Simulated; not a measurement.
## Molecular dynamics of CH5F2N

Input:

```yaml
crystal:
  periodic: [false, false, false]
  atoms:
    - { symbol: "N", position_ang: [0.022577, -0.036818, -1.815375] }
    - { symbol: H, position_ang: [0.858806, -0.115184, -2.397278] }
    - { symbol: H, position_ang: [-0.616583, -0.765284, -2.1402] }
    - { symbol: H, position_ang: [-0.414187, 0.851278, -2.070443] }
    - { symbol: F, position_ang: [0.088251, 1.264098, 2.098755] }
    - { symbol: C, position_ang: [0.078167, -0.015279, 1.640887] }
    - { symbol: F, position_ang: [-1.051562, -0.627436, 2.083524] }
    - { symbol: H, position_ang: [0.082709, -0.010392, 0.535818] }
    - { symbol: H, position_ang: [0.951721, -0.544982, 2.064312] }
basis:
  gaussian: { orbitals: def2-SVP }
hamiltonian:
  xc: b3lyp
md:
  timestep: 1.0
  n_steps: 150
  ensemble: nvt_nose_hoover
  temperature: 500.0
  initial_velocities: maxwell_boltzmann
  seed: 444980
  nose_hoover: { tau: 20.0, chain_length: 5 }
  masses: [{ species: H, mass: 10.0 }]
scf:
  lower_state_search: "off"
```

Command:

```bash
$ dft run input.yaml --threads 1 --pin off --max-ram 2048MiB --backend cpu --events-out ev --progress --plain --runs-dir out
```

It starts from a relaxed structure.

Output, in part (one step line in 2, the closing report, with atoms numbered from 0):

```
md step     0: t =     0.00 fs  T =   500.0 K  F+E_penalty+E_count = -8035.91287699 eV  E_kin = 0.452410 eV  conserved = -8035.46046699 eV  (14 SCF iters)
md step     2: t =     2.00 fs  T =   464.7 K  F+E_penalty+E_count = -8035.88040227 eV  E_kin = 0.420492 eV  conserved = -8035.45996949 eV  (19 SCF iters)
md step     4: t =     4.00 fs  T =   387.1 K  F+E_penalty+E_count = -8035.80876001 eV  E_kin = 0.350287 eV  conserved = -8035.45917806 eV  (19 SCF iters)
md step     6: t =     6.00 fs  T =   318.3 K  F+E_penalty+E_count = -8035.74411413 eV  E_kin = 0.287995 eV  conserved = -8035.45878187 eV  (19 SCF iters)
md step     8: t =     8.00 fs  T =   285.0 K  F+E_penalty+E_count = -8035.71049703 eV  E_kin = 0.257883 eV  conserved = -8035.45896998 eV  (19 SCF iters)
md step    10: t =    10.00 fs  T =   276.6 K  F+E_penalty+E_count = -8035.69751077 eV  E_kin = 0.250293 eV  conserved = -8035.45939159 eV  (19 SCF iters)
md step    12: t =    12.00 fs  T =   266.1 K  F+E_penalty+E_count = -8035.67998567 eV  E_kin = 0.240791 eV  conserved = -8035.45957209 eV  (19 SCF iters)
md step    14: t =    14.00 fs  T =   240.9 K  F+E_penalty+E_count = -8035.64650950 eV  E_kin = 0.217944 eV  conserved = -8035.45926571 eV  (19 SCF iters)
md step    16: t =    16.00 fs  T =   219.2 K  F+E_penalty+E_count = -8035.61426212 eV  E_kin = 0.198319 eV  conserved = -8035.45870693 eV  (19 SCF iters)
md step    18: t =    18.00 fs  T =   236.1 K  F+E_penalty+E_count = -8035.61460970 eV  E_kin = 0.213667 eV  conserved = -8035.45857913 eV  (19 SCF iters)
md step    20: t =    20.00 fs  T =   302.8 K  F+E_penalty+E_count = -8035.65442244 eV  E_kin = 0.273951 eV  conserved = -8035.45914403 eV  (19 SCF iters)
md step    22: t =    22.00 fs  T =   386.4 K  F+E_penalty+E_count = -8035.70055743 eV  E_kin = 0.349584 eV  conserved = -8035.45967256 eV  (19 SCF iters)
md step    24: t =    24.00 fs  T =   447.2 K  F+E_penalty+E_count = -8035.71809930 eV  E_kin = 0.404668 eV  conserved = -8035.45944824 eV  (19 SCF iters)
md step    26: t =    26.00 fs  T =   485.8 K  F+E_penalty+E_count = -8035.71258391 eV  E_kin = 0.439519 eV  conserved = -8035.45877016 eV  (19 SCF iters)
md step    28: t =    28.00 fs  T =   534.3 K  F+E_penalty+E_count = -8035.71779382 eV  E_kin = 0.483477 eV  conserved = -8035.45849042 eV  (19 SCF iters)
md step    30: t =    30.00 fs  T =   606.6 K  F+E_penalty+E_count = -8035.74807808 eV  E_kin = 0.548877 eV  conserved = -8035.45884774 eV  (19 SCF iters)
md step    32: t =    32.00 fs  T =   674.5 K  F+E_penalty+E_count = -8035.78016207 eV  E_kin = 0.610331 eV  conserved = -8035.45935169 eV  (19 SCF iters)
md step    34: t =    34.00 fs  T =   697.1 K  F+E_penalty+E_count = -8035.77954475 eV  E_kin = 0.630748 eV  conserved = -8035.45948263 eV  (19 SCF iters)
md step    36: t =    36.00 fs  T =   660.4 K  F+E_penalty+E_count = -8035.73403341 eV  E_kin = 0.597502 eV  conserved = -8035.45909700 eV  (19 SCF iters)
md step    38: t =    38.00 fs  T =   589.8 K  F+E_penalty+E_count = -8035.66437908 eV  E_kin = 0.533704 eV  conserved = -8035.45848176 eV  (19 SCF iters)
md step    40: t =    40.00 fs  T =   528.3 K  F+E_penalty+E_count = -8035.60635373 eV  E_kin = 0.478028 eV  conserved = -8035.45815323 eV  (19 SCF iters)
md step    42: t =    42.00 fs  T =   499.3 K  F+E_penalty+E_count = -8035.57935113 eV  E_kin = 0.451772 eV  conserved = -8035.45837709 eV  (19 SCF iters)
md step    44: t =    44.00 fs  T =   490.2 K  F+E_penalty+E_count = -8035.57083621 eV  E_kin = 0.443533 eV  conserved = -8035.45886955 eV  (19 SCF iters)
md step    46: t =    46.00 fs  T =   471.8 K  F+E_penalty+E_count = -8035.55350279 eV  E_kin = 0.426876 eV  conserved = -8035.45902554 eV  (19 SCF iters)
md step    48: t =    48.00 fs  T =   437.6 K  F+E_penalty+E_count = -8035.52090660 eV  E_kin = 0.395988 eV  conserved = -8035.45849637 eV  (19 SCF iters)
md step    50: t =    50.00 fs  T =   422.8 K  F+E_penalty+E_count = -8035.50490041 eV  E_kin = 0.382551 eV  conserved = -8035.45786913 eV  (19 SCF iters)
md step    52: t =    52.00 fs  T =   464.5 K  F+E_penalty+E_count = -8035.53992304 eV  E_kin = 0.420307 eV  conserved = -8035.45816483 eV  (19 SCF iters)
md step    54: t =    54.00 fs  T =   543.8 K  F+E_penalty+E_count = -8035.60870020 eV  E_kin = 0.492060 eV  conserved = -8035.45910988 eV  (19 SCF iters)
md step    56: t =    56.00 fs  T =   600.5 K  F+E_penalty+E_count = -8035.65692428 eV  E_kin = 0.543367 eV  conserved = -8035.45955523 eV  (19 SCF iters)
md step    58: t =    58.00 fs  T =   602.0 K  F+E_penalty+E_count = -8035.65626965 eV  E_kin = 0.544669 eV  conserved = -8035.45922256 eV  (19 SCF iters)
md step    60: t =    60.00 fs  T =   566.1 K  F+E_penalty+E_count = -8035.62382713 eV  E_kin = 0.512242 eV  conserved = -8035.45870399 eV  (19 SCF iters)
md step    62: t =    62.00 fs  T =   527.8 K  F+E_penalty+E_count = -8035.59067028 eV  E_kin = 0.477535 eV  conserved = -8035.45845871 eV  (19 SCF iters)
md step    64: t =    64.00 fs  T =   506.8 K  F+E_penalty+E_count = -8035.57398094 eV  E_kin = 0.458584 eV  conserved = -8035.45842178 eV  (19 SCF iters)
md step    66: t =    66.00 fs  T =   507.6 K  F+E_penalty+E_count = -8035.57722220 eV  E_kin = 0.459256 eV  conserved = -8035.45849899 eV  (19 SCF iters)
md step    68: t =    68.00 fs  T =   524.1 K  F+E_penalty+E_count = -8035.59523792 eV  E_kin = 0.474196 eV  conserved = -8035.45876001 eV  (19 SCF iters)
md step    70: t =    70.00 fs  T =   540.7 K  F+E_penalty+E_count = -8035.61399098 eV  E_kin = 0.489218 eV  conserved = -8035.45895702 eV  (19 SCF iters)
md step    72: t =    72.00 fs  T =   548.5 K  F+E_penalty+E_count = -8035.62551252 eV  E_kin = 0.496338 eV  conserved = -8035.45872382 eV  (19 SCF iters)
md step    74: t =    74.00 fs  T =   561.8 K  F+E_penalty+E_count = -8035.64342345 eV  E_kin = 0.508339 eV  conserved = -8035.45856893 eV  (19 SCF iters)
md step    76: t =    76.00 fs  T =   585.7 K  F+E_penalty+E_count = -8035.67375598 eV  E_kin = 0.529935 eV  conserved = -8035.45915693 eV  (19 SCF iters)
md step    78: t =    78.00 fs  T =   584.5 K  F+E_penalty+E_count = -8035.68416670 eV  E_kin = 0.528851 eV  conserved = -8035.45970495 eV  (19 SCF iters)
md step    80: t =    80.00 fs  T =   530.6 K  F+E_penalty+E_count = -8035.64806052 eV  E_kin = 0.480137 eV  conserved = -8035.45917361 eV  (19 SCF iters)
md step    82: t =    82.00 fs  T =   462.2 K  F+E_penalty+E_count = -8035.59862682 eV  E_kin = 0.418251 eV  conserved = -8035.45820387 eV  (19 SCF iters)
md step    84: t =    84.00 fs  T =   438.4 K  F+E_penalty+E_count = -8035.59009940 eV  E_kin = 0.396664 eV  conserved = -8035.45831513 eV  (19 SCF iters)
md step    86: t =    86.00 fs  T =   452.1 K  F+E_penalty+E_count = -8035.61688863 eV  E_kin = 0.409028 eV  conserved = -8035.45928456 eV  (19 SCF iters)
md step    88: t =    88.00 fs  T =   445.2 K  F+E_penalty+E_count = -8035.62559251 eV  E_kin = 0.402787 eV  conserved = -8035.45973070 eV  (19 SCF iters)
md step    90: t =    90.00 fs  T =   391.1 K  F+E_penalty+E_count = -8035.59054612 eV  E_kin = 0.353863 eV  conserved = -8035.45932435 eV  (19 SCF iters)
md step    92: t =    92.00 fs  T =   318.8 K  F+E_penalty+E_count = -8035.53650116 eV  E_kin = 0.288412 eV  conserved = -8035.45860860 eV  (19 SCF iters)
md step    94: t =    94.00 fs  T =   276.6 K  F+E_penalty+E_count = -8035.50737062 eV  E_kin = 0.250297 eV  conserved = -8035.45820081 eV  (19 SCF iters)
md step    96: t =    96.00 fs  T =   289.9 K  F+E_penalty+E_count = -8035.52745559 eV  E_kin = 0.262335 eV  conserved = -8035.45849623 eV  (19 SCF iters)
md step    98: t =    98.00 fs  T =   337.7 K  F+E_penalty+E_count = -8035.57891115 eV  E_kin = 0.305585 eV  conserved = -8035.45935657 eV  (19 SCF iters)
md step   100: t =   100.00 fs  T =   367.0 K  F+E_penalty+E_count = -8035.61324577 eV  E_kin = 0.332060 eV  conserved = -8035.45997252 eV  (19 SCF iters)
md step   102: t =   102.00 fs  T =   346.2 K  F+E_penalty+E_count = -8035.60036580 eV  E_kin = 0.313215 eV  conserved = -8035.45947216 eV  (19 SCF iters)
md step   104: t =   104.00 fs  T =   314.1 K  F+E_penalty+E_count = -8035.57488049 eV  E_kin = 0.284166 eV  conserved = -8035.45823885 eV  (19 SCF iters)
md step   106: t =   106.00 fs  T =   346.2 K  F+E_penalty+E_count = -8035.60695073 eV  E_kin = 0.313224 eV  conserved = -8035.45810811 eV  (19 SCF iters)
md step   108: t =   108.00 fs  T =   447.9 K  F+E_penalty+E_count = -8035.70249837 eV  E_kin = 0.405275 eV  conserved = -8035.45949330 eV  (19 SCF iters)
md step   110: t =   110.00 fs  T =   533.9 K  F+E_penalty+E_count = -8035.78333982 eV  E_kin = 0.483073 eV  conserved = -8035.46051153 eV  (19 SCF iters)
md step   112: t =   112.00 fs  T =   534.8 K  F+E_penalty+E_count = -8035.78694938 eV  E_kin = 0.483924 eV  conserved = -8035.46022778 eV  (19 SCF iters)
md step   114: t =   114.00 fs  T =   463.0 K  F+E_penalty+E_count = -8035.72479490 eV  E_kin = 0.418906 eV  conserved = -8035.45934014 eV  (19 SCF iters)
md step   116: t =   116.00 fs  T =   375.7 K  F+E_penalty+E_count = -8035.64812431 eV  E_kin = 0.339939 eV  conserved = -8035.45868041 eV  (19 SCF iters)
md step   118: t =   118.00 fs  T =   318.5 K  F+E_penalty+E_count = -8035.59743807 eV  E_kin = 0.288218 eV  conserved = -8035.45856111 eV  (19 SCF iters)
md step   120: t =   120.00 fs  T =   301.0 K  F+E_penalty+E_count = -8035.58090452 eV  E_kin = 0.272318 eV  conserved = -8035.45887901 eV  (19 SCF iters)
md step   122: t =   122.00 fs  T =   302.6 K  F+E_penalty+E_count = -8035.57955307 eV  E_kin = 0.273814 eV  conserved = -8035.45934316 eV  (19 SCF iters)
md step   124: t =   124.00 fs  T =   293.6 K  F+E_penalty+E_count = -8035.56572664 eV  E_kin = 0.265638 eV  conserved = -8035.45956352 eV  (19 SCF iters)
md step   126: t =   126.00 fs  T =   260.9 K  F+E_penalty+E_count = -8035.52761600 eV  E_kin = 0.236049 eV  conserved = -8035.45917694 eV  (19 SCF iters)
md step   128: t =   128.00 fs  T =   229.8 K  F+E_penalty+E_count = -8035.48880768 eV  E_kin = 0.207886 eV  conserved = -8035.45842583 eV  (20 SCF iters)
md step   130: t =   130.00 fs  T =   246.4 K  F+E_penalty+E_count = -8035.49128120 eV  E_kin = 0.222985 eV  conserved = -8035.45833365 eV  (20 SCF iters)
md step   132: t =   132.00 fs  T =   319.5 K  F+E_penalty+E_count = -8035.53979750 eV  E_kin = 0.289132 eV  conserved = -8035.45910195 eV  (19 SCF iters)
md step   134: t =   134.00 fs  T =   404.2 K  F+E_penalty+E_count = -8035.59008004 eV  E_kin = 0.365728 eV  conserved = -8035.45957779 eV  (19 SCF iters)
md step   136: t =   136.00 fs  T =   461.2 K  F+E_penalty+E_count = -8035.60769593 eV  E_kin = 0.417281 eV  conserved = -8035.45927431 eV  (19 SCF iters)
md step   138: t =   138.00 fs  T =   494.3 K  F+E_penalty+E_count = -8035.60037181 eV  E_kin = 0.447230 eV  conserved = -8035.45875834 eV  (19 SCF iters)
md step   140: t =   140.00 fs  T =   527.2 K  F+E_penalty+E_count = -8035.59253535 eV  E_kin = 0.477048 eV  conserved = -8035.45845930 eV  (19 SCF iters)
md step   142: t =   142.00 fs  T =   574.6 K  F+E_penalty+E_count = -8035.59837923 eV  E_kin = 0.519885 eV  conserved = -8035.45843020 eV  (19 SCF iters)
md step   144: t =   144.00 fs  T =   631.5 K  F+E_penalty+E_count = -8035.61446450 eV  E_kin = 0.571360 eV  conserved = -8035.45868464 eV  (19 SCF iters)
md step   146: t =   146.00 fs  T =   672.7 K  F+E_penalty+E_count = -8035.61978454 eV  E_kin = 0.608661 eV  conserved = -8035.45901597 eV  (19 SCF iters)
md step   148: t =   148.00 fs  T =   669.6 K  F+E_penalty+E_count = -8035.59050101 eV  E_kin = 0.605907 eV  conserved = -8035.45892419 eV  (19 SCF iters)
md step   150: t =   150.00 fs  T =   624.5 K  F+E_penalty+E_count = -8035.52941469 eV  E_kin = 0.565034 eV  conserved = -8035.45825453 eV  (19 SCF iters)
Total energy: -8035.52962945 eV, -295.3002672049 hartree
Atom 0 at     0.091491    -0.178705    -2.128666 Å, force     1.726436    -1.257977    -0.235720 eV/Å
Atom 1 at     0.820997    -0.193083    -2.938970 Å, force    -1.871081    -0.484377     1.835224 eV/Å
Atom 2 at    -0.229913    -1.136227    -1.811871 Å, force     1.006153     1.035790    -0.816911 eV/Å
Atom 3 at    -0.749195     0.223900    -2.477367 Å, force    -0.869932     0.723366    -0.662848 eV/Å
Atom 4 at     0.285865     0.703802     3.057452 Å, force    -0.145785    -0.043508    -1.244359 eV/Å
Atom 5 at     0.049706     0.334155     1.752343 Å, force    -1.303785     0.121556     0.274512 eV/Å
Atom 6 at    -1.131150    -0.358090     1.694037 Å, force     0.280544     0.020566     0.298391 eV/Å
Atom 7 at    -0.094947     1.176575     1.045237 Å, force     0.405718     0.301360     0.587496 eV/Å
Atom 8 at     0.828952    -0.323934     1.398729 Å, force     0.771733    -0.416777    -0.035785 eV/Å
Dipole moment:     0.106696    -0.094781    -0.620964 e Å
```

The run went to its last step. The conserved energy stayed within 0.29 meV per atom of its start (net change 0.25 meV per atom), so the integration is sound. The mean temperature of the second half is 15 % below the set value. A run of 0.15 ps of so small a system gives no equilibrium averages.

The same pairs are bonded in the first frame and the last. Pairs count as bonded within 1.25 times the sum of covalent radii (0.12 Å more for H–H).

Last frame:

```xyz
9
Properties=species:S:1:pos:R:3
N 0.091 -0.179 -2.129
H 0.821 -0.193 -2.939
H -0.230 -1.136 -1.812
H -0.749 0.224 -2.477
F 0.286 0.704 3.058
C 0.050 0.334 1.752
F -1.131 -0.358 1.694
H -0.095 1.177 1.045
H 0.829 -0.324 1.399
```

Time of the run: 3 min on 1 thread of AMD EPYC 7B13 (Zen 3), with other jobs on the host, peak memory 0.17 GiB.
